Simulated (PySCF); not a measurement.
# CH4FO−, an ion with solvent molecules: interaction energy

Wanted: the interaction energy for `[F-]` with `CO`.

Programs: PySCF 2.14.0. All values are calculated, for the isolated system unless a continuum is named. Atoms count from 0, parts from 1.

### 1 Starting point

7 atoms, charge -1, multiplicity 1; geometry: GFN2-xTB. Parts: 1 = atom 0, `[F-]`, charge -1; 2 = atoms 1–6, `CO`, charge 0.

### 2 Geometry optimisation at PBE0-D3(BJ)/def2-TZVPD

Job settings and geometry (Å):

```
{"job": {"xc": "PBE0", "basis": "def2-TZVPD", "d3": "d3bj", "grid": 3, "kind": "geom", "shake": 0.01}, "charge": -1, "multiplicity": 1, "parts": [{"atoms": "0-0", "charge": -1, "multiplicity": 1}, {"atoms": "1-6", "charge": 0, "multiplicity": 1}]}
F     -0.308086    -0.522699     0.574981
C     -2.778250     0.689225    -0.848805
O     -2.744698    -0.108039     0.265430
H     -1.744925     0.893784    -1.267378
H     -3.242757     1.665689    -0.629851
H     -3.384926     0.228825    -1.646827
H     -1.679123    -0.318479     0.463208
```

Run with:

```sh
> OMP_NUM_THREADS=1 python cluster_run.py task.json out
```

One launch serves the whole session: the jobs run in the order shown.

Standard output:

```text
step   0  E = -215.48461784  max force = 0.026362
step   1  E = -215.48678980  max force = 0.010117
step   2  E = -215.48705286  max force = 0.003136
step   3  E = -215.48713924  max force = 0.002868
step   4  E = -215.48721916  max force = 0.001509
step   5  E = -215.48723607  max force = 0.000657
step   6  E = -215.48724427  max force = 0.000178
optimisation converged
```

Run time: 70 s. Hardware: 1 thread of Arm Neoverse N1, shared host; peak memory 0.59 GiB.

Step by step:

| step | energy from step 0 (eV) | largest force component (eV/Å) |
| --- | --- | --- |
| 0 | 0.0000 | 1.3556 |
| 1 | -0.0591 | 0.5202 |
| 2 | -0.0663 | 0.1613 |
| 3 | -0.0686 | 0.1475 |
| 4 | -0.0708 | 0.0776 |
| 5 | -0.0712 | 0.0338 |
| 6 | -0.0715 | 0.0092 |

Distances of close pairs at the start and the end, largest changes first:

```csv
bond,before (Å),after (Å),change (Å)
C1–H3,1.133,1.103,-0.030
O2–H6,1.104,1.092,-0.012
C1–H4,1.103,1.111,+0.008
C1–H5,1.103,1.108,+0.005
C1–O2,1.371,1.375,+0.004
```

The next job starts from the end point, and lists it.

```csv
at the end point,value
point group (found at 0.08 Å tolerance),C1
"rotational constants (GHz, main isotopes)","36.348, 5.497, 4.922"
```

Contacts at the end point (a selection, picked against the atoms' radii; other short pairs can be missing):

| atoms | distance (Å) | kind (by distance and angle) | angle (°) |
| --- | --- | --- | --- |
| H6···F0 | 1.29 | hydrogen bond | 177 |

Against the parts relaxed at this level the binding energy is -31.35 kcal/mol, without counterpoise.

### 3 Coupled-cluster interaction energy: CCSD(T) and MP2, 1.29 Å

Job settings and geometry (Å):

```
{"job": {"kind": "intercc", "basis": "aug-cc-pVDZ", "basis_mid": "aug-cc-pVTZ", "basis_large": "aug-cc-pVQZ"}, "charge": -1, "multiplicity": 1, "parts": [{"atoms": "0-0", "charge": -1, "multiplicity": 1}, {"atoms": "1-6", "charge": 0, "multiplicity": 1}]}
F     -0.407090    -0.229767     0.861346
C     -2.763711     0.613600    -0.909767
O     -2.687217    -0.221686     0.179262
H     -1.769362     0.859052    -1.320250
H     -3.256108     1.583495    -0.681868
H     -3.349448     0.164566    -1.736509
H     -1.649602    -0.241292     0.518615
```

With the program's defaults for keys left out, this is: CCSD(T)/aug-cc-pVDZ and MP2/aug-cc-pVTZ, aug-cc-pVQZ counterpoise interaction energy, frozen core, gas phase.

Standard output:

```text
part 1, own basis, geometry of the cluster
final grid: 11608 points
cycle   1  E = -99.3550202149  dE = -3.012e-01  |g| = 7.108e-01  |ddm| = 4.305e-01
cycle   2  E = -99.3870143101  dE = -3.199e-02  |g| = 6.851e-01  |ddm| = 1.184e+00
cycle   3  E = -99.4507233523  dE = -6.371e-02  |g| = 2.691e-02  |ddm| = 5.264e-01
cycle   4  E = -99.4507942677  dE = -7.092e-05  |g| = 6.384e-03  |ddm| = 2.470e-02
cycle   5  E = -99.4507998036  dE = -5.536e-06  |g| = 5.254e-04  |ddm| = 6.456e-03
cycle   6  E = -99.4507998830  dE = -7.943e-08  |g| = 6.349e-05  |ddm| = 1.107e-03
cycle   7  E = -99.4507998838  dE = -7.742e-10  |g| = 5.742e-06  |ddm| = 9.425e-05
converged SCF energy = -99.4507998838

part 2, own basis, geometry of the cluster
final grid: 43904 points
cycle   1  E = -115.0219918050  dE =  6.458e-04  |g| = 4.695e-01  |ddm| = 3.967e+00
cycle   2  E = -115.0566163341  dE = -3.462e-02  |g| = 2.829e-01  |ddm| = 8.968e-01
cycle   3  E = -115.0695572323  dE = -1.294e-02  |g| = 4.210e-02  |ddm| = 3.103e-01
cycle   4  E = -115.0700443693  dE = -4.871e-04  |g| = 1.073e-02  |ddm| = 7.299e-02
cycle   5  E = -115.0700859691  dE = -4.160e-05  |g| = 2.917e-03  |ddm| = 2.420e-02
cycle   6  E = -115.0700903541  dE = -4.385e-06  |g| = 9.994e-04  |ddm| = 7.236e-03
cycle   7  E = -115.0700909600  dE = -6.059e-07  |g| = 2.517e-04  |ddm| = 2.788e-03
cycle   8  E = -115.0700910109  dE = -5.087e-08  |g| = 4.655e-05  |ddm| = 8.496e-04
cycle   9  E = -115.0700910126  dE = -1.755e-09  |g| = 1.173e-05  |ddm| = 1.468e-04
cycle  10  E = -115.0700910127  dE = -1.151e-10  |g| = 2.728e-06  |ddm| = 3.889e-05
converged SCF energy = -115.0700910127

part 1, own basis, relaxed alone: E = -99.4507998838 (as before)

part 2, own basis, relaxed alone
final grid: 43904 points
cycle   1  E = -115.0451549812  dE =  6.530e-02  |g| = 4.731e-01  |ddm| = 4.055e+00
cycle   2  E = -115.0796319248  dE = -3.448e-02  |g| = 2.750e-01  |ddm| = 9.312e-01
cycle   3  E = -115.0918322158  dE = -1.220e-02  |g| = 3.978e-02  |ddm| = 3.118e-01
cycle   4  E = -115.0922283424  dE = -3.961e-04  |g| = 8.747e-03  |ddm| = 6.726e-02
cycle   5  E = -115.0922530928  dE = -2.475e-05  |g| = 2.141e-03  |ddm| = 1.829e-02
cycle   6  E = -115.0922548753  dE = -1.783e-06  |g| = 6.198e-04  |ddm| = 4.649e-03
cycle   7  E = -115.0922550714  dE = -1.961e-07  |g| = 1.550e-04  |ddm| = 1.530e-03
cycle   8  E = -115.0922550871  dE = -1.569e-08  |g| = 2.721e-05  |ddm| = 4.715e-04
cycle   9  E = -115.0922550876  dE = -4.767e-10  |g| = 5.327e-06  |ddm| = 8.216e-05
converged SCF energy = -115.0922550876

cluster
final grid: 5744 points
cycle   1  E = -214.5727430517  dE = -6.067e-02  |g| = 1.242e-01  |ddm| = 1.187e+00
cycle   2  E = -214.5797053484  dE = -6.962e-03  |g| = 6.224e-02  |ddm| = 2.690e-01
cycle   3  E = -214.5809838065  dE = -1.278e-03  |g| = 3.258e-02  |ddm| = 1.089e-01
cycle   4  E = -214.5814175291  dE = -4.337e-04  |g| = 5.830e-03  |ddm| = 7.616e-02
cycle   5  E = -214.5814371694  dE = -1.964e-05  |g| = 1.938e-03  |ddm| = 1.725e-02
cycle   6  E = -214.5814385389  dE = -1.369e-06  |g| = 6.890e-04  |ddm| = 4.232e-03
cycle   7  E = -214.5814387039  dE = -1.651e-07  |g| = 1.475e-04  |ddm| = 1.511e-03
cycle   8  E = -214.5814387165  dE = -1.254e-08  |g| = 2.561e-05  |ddm| = 5.580e-04
cycle   9  E = -214.5814387168  dE = -3.617e-10  |g| = 6.404e-06  |ddm| = 1.299e-04
converged SCF energy = -214.5814387168

part 1 in the basis of the cluster
final grid: 5744 points
cycle   1  E = -99.4509465205  dE = -1.425e-04  |g| = 2.652e-03  |ddm| = 3.504e-01
cycle   2  E = -99.4509483614  dE = -1.841e-06  |g| = 3.351e-04  |ddm| = 4.878e-02
cycle   3  E = -99.4509484193  dE = -5.794e-08  |g| = 4.408e-05  |ddm| = 9.369e-03
cycle   4  E = -99.4509484211  dE = -1.786e-09  |g| = 2.412e-05  |ddm| = 1.037e-03
cycle   5  E = -99.4509484213  dE = -1.809e-10  |g| = 7.067e-06  |ddm| = 1.596e-04
converged SCF energy = -99.4509484213

part 2 in the basis of the cluster
final grid: 5744 points
cycle   1  E = -115.0701481535  dE = -5.711e-05  |g| = 1.461e-03  |ddm| = 3.550e-01
cycle   2  E = -115.0701487317  dE = -5.782e-07  |g| = 1.648e-04  |ddm| = 3.503e-02
cycle   3  E = -115.0701487409  dE = -9.187e-09  |g| = 1.414e-05  |ddm| = 4.450e-03
cycle   4  E = -115.0701487410  dE = -5.787e-11  |g| = 7.914e-06  |ddm| = 1.672e-04
converged SCF energy = -115.0701487410

Interaction energy (kcal/mol)
  counterpoise      -38.897
  uncorrected       -40.321
  dispersion part     0.000
  deformation        10.541
  binding           -28.357

Decomposition of the uncorrected value (kcal/mol)
  electrostatic     -55.479
  Pauli              61.015
  orbital           -43.527
  dispersion          0.000
  correlation        -2.329

Charge of each part in the cluster: -0.875 -0.125
part 1, own basis, geometry of the cluster
final grid: 11608 points
cycle   1  E = -99.3610450540  dE = -3.002e-01  |g| = 7.112e-01  |ddm| = 4.477e-01
cycle   2  E = -99.3928414815  dE = -3.180e-02  |g| = 6.900e-01  |ddm| = 1.136e+00
cycle   3  E = -99.4573742496  dE = -6.453e-02  |g| = 2.777e-02  |ddm| = 5.164e-01
cycle   4  E = -99.4574472301  dE = -7.298e-05  |g| = 6.603e-03  |ddm| = 2.254e-02
cycle   5  E = -99.4574528073  dE = -5.577e-06  |g| = 4.413e-04  |ddm| = 5.650e-03
cycle   6  E = -99.4574528702  dE = -6.281e-08  |g| = 8.745e-05  |ddm| = 9.236e-04
cycle   7  E = -99.4574528722  dE = -2.029e-09  |g| = 6.143e-06  |ddm| = 1.856e-04
cycle   8  E = -99.4574528722  dE = -8.399e-12  |g| = 3.541e-07  |ddm| = 1.060e-05
converged SCF energy = -99.4574528722

part 2, own basis, geometry of the cluster
final grid: 43904 points
cycle   1  E = -115.0289411968  dE = -5.583e-04  |g| = 4.746e-01  |ddm| = 4.012e+00
cycle   2  E = -115.0637493335  dE = -3.481e-02  |g| = 2.854e-01  |ddm| = 7.964e-01
cycle   3  E = -115.0768631666  dE = -1.311e-02  |g| = 4.291e-02  |ddm| = 3.076e-01
cycle   4  E = -115.0773587033  dE = -4.955e-04  |g| = 1.096e-02  |ddm| = 6.416e-02
cycle   5  E = -115.0774013285  dE = -4.263e-05  |g| = 2.955e-03  |ddm| = 2.087e-02
cycle   6  E = -115.0774057785  dE = -4.450e-06  |g| = 1.023e-03  |ddm| = 6.470e-03
cycle   7  E = -115.0774063945  dE = -6.160e-07  |g| = 2.640e-04  |ddm| = 2.512e-03
cycle   8  E = -115.0774064500  dE = -5.549e-08  |g| = 4.890e-05  |ddm| = 8.706e-04
cycle   9  E = -115.0774064519  dE = -1.912e-09  |g| = 1.233e-05  |ddm| = 1.501e-04
cycle  10  E = -115.0774064520  dE = -1.248e-10  |g| = 2.935e-06  |ddm| = 3.904e-05
converged SCF energy = -115.0774064520

part 1, own basis, relaxed alone: E = -99.4574528722 (as before)

part 2, own basis, relaxed alone
final grid: 43904 points
cycle   1  E = -115.0522920155  dE =  6.400e-02  |g| = 4.780e-01  |ddm| = 4.120e+00
cycle   2  E = -115.0869614367  dE = -3.467e-02  |g| = 2.777e-01  |ddm| = 8.238e-01
cycle   3  E = -115.0993322316  dE = -1.237e-02  |g| = 4.051e-02  |ddm| = 3.097e-01
cycle   4  E = -115.0997351685  dE = -4.029e-04  |g| = 8.934e-03  |ddm| = 6.150e-02
cycle   5  E = -115.0997605608  dE = -2.539e-05  |g| = 2.170e-03  |ddm| = 1.663e-02
cycle   6  E = -115.0997623700  dE = -1.809e-06  |g| = 6.386e-04  |ddm| = 4.463e-03
cycle   7  E = -115.0997625711  dE = -2.011e-07  |g| = 1.622e-04  |ddm| = 1.468e-03
cycle   8  E = -115.0997625881  dE = -1.698e-08  |g| = 2.870e-05  |ddm| = 5.228e-04
cycle   9  E = -115.0997625886  dE = -5.269e-10  |g| = 5.669e-06  |ddm| = 9.287e-05
converged SCF energy = -115.0997625886

cluster
final grid: 5744 points
cycle   1  E = -214.5866360884  dE = -6.079e-02  |g| = 1.248e-01  |ddm| = 1.218e+00
cycle   2  E = -214.5936505574  dE = -7.014e-03  |g| = 6.316e-02  |ddm| = 2.405e-01
cycle   3  E = -214.5949406728  dE = -1.290e-03  |g| = 3.289e-02  |ddm| = 1.005e-01
cycle   4  E = -214.5953847147  dE = -4.440e-04  |g| = 5.927e-03  |ddm| = 7.264e-02
cycle   5  E = -214.5954044705  dE = -1.976e-05  |g| = 1.972e-03  |ddm| = 1.637e-02
cycle   6  E = -214.5954059077  dE = -1.437e-06  |g| = 7.141e-04  |ddm| = 4.304e-03
cycle   7  E = -214.5954060810  dE = -1.733e-07  |g| = 1.518e-04  |ddm| = 1.665e-03
cycle   8  E = -214.5954060941  dE = -1.310e-08  |g| = 2.710e-05  |ddm| = 7.396e-04
cycle   9  E = -214.5954060945  dE = -3.980e-10  |g| = 6.611e-06  |ddm| = 1.658e-04
converged SCF energy = -214.5954060945

part 1 in the basis of the cluster
final grid: 5744 points
cycle   1  E = -99.4575030616  dE = -4.557e-05  |g| = 1.352e-03  |ddm| = 2.925e-01
cycle   2  E = -99.4575035902  dE = -5.286e-07  |g| = 1.641e-04  |ddm| = 3.509e-02
cycle   3  E = -99.4575036109  dE = -2.066e-08  |g| = 4.560e-05  |ddm| = 6.673e-03
cycle   4  E = -99.4575036118  dE = -8.919e-10  |g| = 2.057e-05  |ddm| = 7.133e-04
converged SCF energy = -99.4575036118

part 2 in the basis of the cluster
final grid: 5744 points
cycle   1  E = -115.0774216366  dE = -1.550e-05  |g| = 6.622e-04  |ddm| = 3.330e-01
cycle   2  E = -115.0774217589  dE = -1.222e-07  |g| = 6.703e-05  |ddm| = 2.961e-02
cycle   3  E = -115.0774217606  dE = -1.739e-09  |g| = 4.270e-06  |ddm| = 3.375e-03
cycle   4  E = -115.0774217606  dE = -1.160e-11  |g| = 1.102e-06  |ddm| = 1.401e-04
converged SCF energy = -115.0774217606

Interaction energy (kcal/mol)
  counterpoise      -39.458
  uncorrected       -40.392
  dispersion part     0.000
  deformation        10.797
  binding           -28.661

Decomposition of the uncorrected value (kcal/mol)
  electrostatic     -55.420
  Pauli              61.079
  orbital           -43.650
  dispersion          0.000
  correlation        -2.401

Charge of each part in the cluster: -0.875 -0.125
part 1 in the basis of the cluster: E(HF) = -99.428546996  E2 = -0.239878710  E(CCSD corr) = -0.236570925  (T) = -0.006473208
part 2 in the basis of the cluster: E(HF) = -115.039974338  E2 = -0.366082217  E(CCSD corr) = -0.389220429  (T) = -0.011008297
cluster: E(HF) = -214.527258258  E2 = -0.605737973  E(CCSD corr) = -0.624816397  (T) = -0.017949556

Counterpoise interaction energy (kcal/mol)
  hf_small                 -36.858
  mp2_small                -36.718
  ccsd_small               -36.246
  ccsdt_small              -36.540
  hf_large                 -37.952
  mp2_large                -39.458
  hf_middle                -37.865
  mp2_middle               -38.897
  scs_mp2_large            -37.775
  mp2_limit                -39.804
  ccsdt_less_mp2             0.178
  ccsdt_limit_estimate     -39.626
  bsse_mp2_large             0.934
```

Wall time 3.6 min (1 thread of Arm Neoverse N1, shared host); peak memory 1.4 GiB.

Contacts at this geometry (a selection, picked against the atoms' radii; other short pairs can be missing):

```
  atoms  distance (Å)  kind (by distance and angle)  angle (°)
H6···F0          1.29                 hydrogen bond        177
```

Differences are taken before rounding.

```
                 method  interaction energy (kcal/mol)  from CCSD(T), limit estimate (kcal/mol)
         HF/aug-cc-pVDZ                         -36.86                                    +2.77
        MP2/aug-cc-pVDZ                         -36.72                                    +2.91
       CCSD/aug-cc-pVDZ                         -36.25                                    +3.38
    CCSD(T)/aug-cc-pVDZ                         -36.54                                    +3.09
         HF/aug-cc-pVQZ                         -37.95                                    +1.67
        MP2/aug-cc-pVQZ                         -39.46                                    +0.17
    SCS-MP2/aug-cc-pVQZ                         -37.77                                    +1.85
      MP2, extrapolated                         -39.80                                    -0.18
CCSD(T), limit estimate                         -39.63                                        0
```

These energies keep the parts at their geometry in the cluster; deforming them to it costs 10.80 kcal/mol (MP2).

### 4 Coupled-cluster interaction energy: CCSD(T) and MP2, 1.35 Å

Job settings and geometry (Å):

```
{"job": {"kind": "intercc", "basis": "aug-cc-pVDZ", "basis_mid": "aug-cc-pVTZ", "basis_large": "aug-cc-pVQZ"}, "charge": -1, "multiplicity": 1, "parts": [{"atoms": "0-0", "charge": -1, "multiplicity": 1}, {"atoms": "1-6", "charge": 0, "multiplicity": 1}]}
F     -0.407090    -0.229767     0.861346
C     -2.825837     0.613024    -0.926904
O     -2.749343    -0.222262     0.162125
H     -1.831488     0.858476    -1.337387
H     -3.318234     1.582919    -0.699005
H     -3.411574     0.163990    -1.753646
H     -1.711728    -0.241868     0.501478
```

Method: CCSD(T)/aug-cc-pVDZ and MP2/aug-cc-pVTZ, aug-cc-pVQZ counterpoise interaction energy, frozen core, gas phase.

Standard output:

```text
part 1, own basis, geometry of the cluster: E = -99.4507998838 (as before)

part 2, own basis, geometry of the cluster: E = -115.0700910127 (as before)

part 1, own basis, relaxed alone: E = -99.4507998838 (as before)

part 2, own basis, relaxed alone: E = -115.0922550876 (as before)

cluster
final grid: 5744 points
cycle   1  E = -214.5734781078  dE = -5.098e-02  |g| = 1.135e-01  |ddm| = 1.050e+00
cycle   2  E = -214.5794037426  dE = -5.926e-03  |g| = 5.742e-02  |ddm| = 2.419e-01
cycle   3  E = -214.5805042712  dE = -1.101e-03  |g| = 3.031e-02  |ddm| = 9.823e-02
cycle   4  E = -214.5808934664  dE = -3.892e-04  |g| = 5.562e-03  |ddm| = 7.130e-02
cycle   5  E = -214.5809119021  dE = -1.844e-05  |g| = 1.745e-03  |ddm| = 1.626e-02
cycle   6  E = -214.5809131773  dE = -1.275e-06  |g| = 6.516e-04  |ddm| = 4.166e-03
cycle   7  E = -214.5809133178  dE = -1.405e-07  |g| = 1.502e-04  |ddm| = 1.354e-03
cycle   8  E = -214.5809133305  dE = -1.272e-08  |g| = 2.709e-05  |ddm| = 5.611e-04
cycle   9  E = -214.5809133309  dE = -3.894e-10  |g| = 7.642e-06  |ddm| = 1.242e-04
converged SCF energy = -214.5809133309

part 1 in the basis of the cluster
final grid: 5744 points
cycle   1  E = -99.4509341344  dE = -1.302e-04  |g| = 2.562e-03  |ddm| = 3.185e-01
cycle   2  E = -99.4509358607  dE = -1.726e-06  |g| = 3.258e-04  |ddm| = 4.491e-02
cycle   3  E = -99.4509359167  dE = -5.601e-08  |g| = 4.646e-05  |ddm| = 8.839e-03
cycle   4  E = -99.4509359185  dE = -1.713e-09  |g| = 2.735e-05  |ddm| = 9.885e-04
cycle   5  E = -99.4509359187  dE = -2.164e-10  |g| = 6.326e-06  |ddm| = 1.948e-04
converged SCF energy = -99.4509359187

part 2 in the basis of the cluster
final grid: 5744 points
cycle   1  E = -115.0701444521  dE = -5.344e-05  |g| = 1.401e-03  |ddm| = 3.224e-01
cycle   2  E = -115.0701449952  dE = -5.431e-07  |g| = 1.585e-04  |ddm| = 3.208e-02
cycle   3  E = -115.0701450038  dE = -8.657e-09  |g| = 1.346e-05  |ddm| = 4.129e-03
cycle   4  E = -115.0701450039  dE = -5.474e-11  |g| = 7.534e-06  |ddm| = 1.611e-04
converged SCF energy = -115.0701450039

Interaction energy (kcal/mol)
  counterpoise      -38.776
  uncorrected       -40.042
  dispersion part     0.000
  deformation        10.541
  binding           -28.235

Decomposition of the uncorrected value (kcal/mol)
  electrostatic     -50.060
  Pauli              49.052
  orbital           -36.654
  dispersion          0.000
  correlation        -2.380

Charge of each part in the cluster: -0.887 -0.113
part 1, own basis, geometry of the cluster: E = -99.4574528722 (as before)

part 2, own basis, geometry of the cluster: E = -115.0774064520 (as before)

part 1, own basis, relaxed alone: E = -99.4574528722 (as before)

part 2, own basis, relaxed alone: E = -115.0997625886 (as before)

cluster
final grid: 5744 points
cycle   1  E = -214.5873744514  dE = -5.122e-02  |g| = 1.141e-01  |ddm| = 1.080e+00
cycle   2  E = -214.5933517732  dE = -5.977e-03  |g| = 5.828e-02  |ddm| = 2.194e-01
cycle   3  E = -214.5944633650  dE = -1.112e-03  |g| = 3.061e-02  |ddm| = 9.171e-02
cycle   4  E = -214.5948615249  dE = -3.982e-04  |g| = 5.667e-03  |ddm| = 6.843e-02
cycle   5  E = -214.5948801359  dE = -1.861e-05  |g| = 1.782e-03  |ddm| = 1.553e-02
cycle   6  E = -214.5948814774  dE = -1.341e-06  |g| = 6.699e-04  |ddm| = 4.251e-03
cycle   7  E = -214.5948816237  dE = -1.463e-07  |g| = 1.547e-04  |ddm| = 1.511e-03
cycle   8  E = -214.5948816370  dE = -1.328e-08  |g| = 2.856e-05  |ddm| = 7.445e-04
cycle   9  E = -214.5948816374  dE = -4.257e-10  |g| = 7.780e-06  |ddm| = 1.580e-04
converged SCF energy = -214.5948816374

part 1 in the basis of the cluster
final grid: 5744 points
cycle   1  E = -99.4575002190  dE = -4.284e-05  |g| = 1.332e-03  |ddm| = 2.649e-01
cycle   2  E = -99.4575007247  dE = -5.057e-07  |g| = 1.604e-04  |ddm| = 3.187e-02
cycle   3  E = -99.4575007446  dE = -1.990e-08  |g| = 4.587e-05  |ddm| = 6.153e-03
cycle   4  E = -99.4575007455  dE = -8.786e-10  |g| = 1.996e-05  |ddm| = 6.768e-04
converged SCF energy = -99.4575007455

part 2 in the basis of the cluster
final grid: 5744 points
cycle   1  E = -115.0774205877  dE = -1.444e-05  |g| = 6.392e-04  |ddm| = 3.045e-01
cycle   2  E = -115.0774207046  dE = -1.168e-07  |g| = 6.541e-05  |ddm| = 2.697e-02
cycle   3  E = -115.0774207062  dE = -1.667e-09  |g| = 4.151e-06  |ddm| = 3.075e-03
cycle   4  E = -115.0774207062  dE = -9.834e-12  |g| = 1.215e-06  |ddm| = 1.264e-04
converged SCF energy = -115.0774207062

Interaction energy (kcal/mol)
  counterpoise      -39.272
  uncorrected       -40.107
  dispersion part     0.000
  deformation        10.797
  binding           -28.475

Decomposition of the uncorrected value (kcal/mol)
  electrostatic     -49.922
  Pauli              49.109
  orbital           -36.849
  dispersion          0.000
  correlation        -2.446

Charge of each part in the cluster: -0.888 -0.112
part 1 in the basis of the cluster: E(HF) = -99.428531764  E2 = -0.239673158  E(CCSD corr) = -0.236366354  (T) = -0.006446227
part 2 in the basis of the cluster: E(HF) = -115.039963301  E2 = -0.366003391  E(CCSD corr) = -0.389146702  (T) = -0.011002032
cluster: E(HF) = -214.527088385  E2 = -0.605982398  E(CCSD corr) = -0.625023129  (T) = -0.017991538

Counterpoise interaction energy (kcal/mol)
  hf_small                 -36.768
  mp2_small                -36.960
  ccsd_small               -36.460
  ccsdt_small              -36.801
  hf_large                 -37.626
  mp2_large                -39.272
  hf_middle                -37.545
  mp2_middle               -38.776
  scs_mp2_large            -37.705
  mp2_limit                -39.576
  ccsdt_less_mp2             0.158
  ccsdt_limit_estimate     -39.417
  bsse_mp2_large             0.835
```

Wall time 3.5 min (1 thread of Arm Neoverse N1, shared host); peak memory 1.4 GiB.

Contacts at this geometry (a selection, picked against the atoms' radii; other short pairs can be missing):

```csv
atoms,distance (Å),kind (by distance and angle),angle (°)
H6···F0,1.35,hydrogen bond,177
```

Differences are taken before rounding.

| method | interaction energy (kcal/mol) | from CCSD(T), limit estimate (kcal/mol) |
| --- | --- | --- |
| HF/aug-cc-pVDZ | -36.77 | +2.65 |
| MP2/aug-cc-pVDZ | -36.96 | +2.46 |
| CCSD/aug-cc-pVDZ | -36.46 | +2.96 |
| CCSD(T)/aug-cc-pVDZ | -36.80 | +2.62 |
| HF/aug-cc-pVQZ | -37.63 | +1.79 |
| MP2/aug-cc-pVQZ | -39.27 | +0.15 |
| SCS-MP2/aug-cc-pVQZ | -37.70 | +1.71 |
| MP2, extrapolated | -39.58 | -0.16 |
| CCSD(T), limit estimate | -39.42 | 0 |

These energies keep the parts at their geometry in the cluster; deforming them to it costs 10.80 kcal/mol (MP2).

[end of part 1 of 4]
